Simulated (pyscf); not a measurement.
Structures and frequencies: ωB97X-D3(BJ)/def2-SVP in PySCF. MP2 and CC: frozen core, UHF for open shells. ΔMP2 is the change of the MP2 total energy from the triple- to the quadruple-zeta basis.

What is the homolytic dissociation enthalpy (298 K, CCSD(T)/def2-TZVPP + ΔMP2(QZVPP)) of the C–O bond of H₃C–O–C(=O)–OH (SMILES COC(=O)O), to H₃C–O–C•=O + OH•?

C–O to H₃C–O–C•=O + OH•: 109.8 kcal/mol. This starts from the conformer of H₃C–O–C(=O)–OH whose O–H points away from the C=O oxygen. The conformer with O–H turned towards that oxygen lies lower, so from there the bond enthalpy is somewhat higher. The radicals are drawn with the spin at the cut bond; how far it spreads was not checked. H₃C–O–C•=O lies 17.2 kcal/mol over its isomer •H₂C–C(=O)–OH, and others may lie lower still (electronic energy, ωB97M-D3(BJ)). The CCSD(T) − MP2 part came from the unnamed code, without density fitting, on the same reference. Left out: the spin-orbit lowering of OH.
